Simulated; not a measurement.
Harmonic frequencies (cm⁻¹) at PBE0-D4/def2-TZVP from the program: 232, 442, 451, 605, 625, 639, 916, 1120, 1194, 1308, 1424, 3850.

Each molecule was computed in one conformer, which needn't be the lowest.

Q: Which molecule is it?
A. `Cl[SiH](Cl)Cl`
B. `FC(F)F`
C. `OC(F)(F)F`
D. `O[SiH3]`

A: C.

Wall-clock times of runs on species here: PBE0-D4/def2-TZVP vibrational analysis (4 runs), 11 to 60 s each. They ran on 2 to 4 threads of Arm Neoverse V2 (where recorded). Some shared hosts; development build.
